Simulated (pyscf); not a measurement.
## Addition across a multiple bond or ene-type step: O=Cr(=O)=O + NH₃ → H₂N–Cr(=O)(=O)–OH

Gas phase, singlet surface, charge 0. Bonds broken: N5–H6. Bonds formed: Cr2–N5, O4–H6. PySCF, gas phase, ωB97X-D3(BJ)/def2-SVP geometries.

Transition state (Å):

```xyz
8

O      1.1322     0.0172    -1.0201
Cr     0.0516     0.2989     0.0344
O      0.5652     1.2115     1.1589
O     -1.4773     0.5806    -0.5160
N     -0.7485    -1.3297     0.7435
H     -1.6108    -0.4616     0.0542
H     -0.3965    -2.1851     0.3167
H     -0.7231    -1.3957     1.7597
```

One imaginary mode, 1827i cm⁻¹; descent along it reached the two sides named, in the forms told below.

```tsv
bond	change	reactant side (Å)	saddle	product side
N5–H6	breaks	1.022	1.404	3.3
Cr2–N5	forms	2.046	1.948	1.772
O4–H6	forms	2.8	1.195	0.967
```

Electronic energies relative to the separated reactants (eV):

```
level                   barrier  reaction energy  reverse barrier
----------------------  -------  ---------------  ---------------
ωB97X-D3(BJ)/def2-TZVP    -0.82            -2.40             1.58
PBE/def2-TZVP             -0.84            -2.27             1.43
r²SCAN/def2-TZVP          -0.94            -2.47             1.53
B3LYP-D3(BJ)/def2-TZVP    -0.81            -2.41             1.59
PBE0-D3(BJ)/def2-TZVP     -0.93            -2.46             1.53
M06-2X/def2-TZVP          -0.98            -2.54             1.56
ωB97M-D3(BJ)/def2-TZVP    -0.76            -2.34             1.57
```

With ωB97M-D3(BJ)/def2-TZVP energies and thermal terms (ideal gas, 1 atm, RRHO with modes under 100 cm⁻¹ raised to 100, one conformer, R ln 2 for chiral ones without a mode under 150 cm⁻¹), in eV:

```
T (K)    ΔH‡    ΔG‡     ΔH     ΔG
-----  -----  -----  -----  -----
298    -0.85  -0.40  -2.31  -1.88
600    -0.83   0.06  -2.25  -1.47
900    -0.80   0.49  -2.19  -1.09
1200   -0.76   0.92  -2.14  -0.73
```

On the reactant side the descent ends in an adduct with a Cr–N contact, 2.54 eV under the separated species and 1.72 eV under the saddle at ωB97X-D3(BJ)/def2-TZVP. At ωB97X-D3(BJ)/def2-TZVP, PBE, r²SCAN, B3LYP-D3(BJ), PBE0-D3(BJ), M06-2X, ωB97M-D3(BJ) the saddle lies under the separated reactants, which points to a path from their complex (located at ωB97X-D3(BJ) alone). What is counted as formed (Cr–N) is already present as a longer contact in the reactant adduct; forming that adduct is a step of its own. This is the saddle that the search found; another between the same sides may lie lower.
